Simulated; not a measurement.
Geometry (Å), basis def2-TZVPD:
```xyz
2

Si     0.00000     0.00000    -0.55023
O      0.00000     0.00000     0.96291
```

Output of a run of the program:

```
Functional definition: B2PLYP
integrals: 0.03 GiB planned
511 factors; integrals over basis functions are off by at most 1.4e-3 eV
mean field: 0.18 GiB planned
mean field evaluation 1: about -9911.1823 eV, gradient 6.1e1 eV
mean field evaluation 2: about -9911.1854 eV, gradient 6.1e1 eV
mean field evaluation 4: about -9918.2273 eV, gradient 7.5e0 eV
mean field evaluation 8: about -9918.4050 eV, gradient 9.3e-2 eV
mean field evaluation 16: about -9918.4050 eV, gradient 1.8e-6 eV
mean field -9918.40499645 eV, -364.4946606830 hartree, gradient 1.8e-6 eV, S^2 0.000000; 0 other end points of the search recorded, 0 dependent functions left out
6 core orbitals not correlated
reference -9918.40511178 eV, -364.4946649216 hartree; 5, 5 occupied and 72, 72 virtual orbitals, 511 factors
second order -11.54586396 eV of doubles, -0.00000000 eV of singles
Total energy: -9921.52249505 eV, -364.6092266437 hartree
```

**Question.** Write an input that produces this run.

**Answer.** This is not unique; one that fits is 
Input:
```yaml
crystal:
  periodic: [false, false, false]
  atoms:
    - {symbol: Si, position_ang: [-0.00000000, -0.00000000, -0.55023231]}
    - {symbol: O, position_ang: [0.00000000, 0.00000000, 0.96290654]}
basis:
  gaussian:
    orbitals: def2-TZVPD
hamiltonian:
  xc: {name: B2PLYP}
magnetization: {spin_polarized: false}
correlation: {electrons: outside_noble_gas}
```
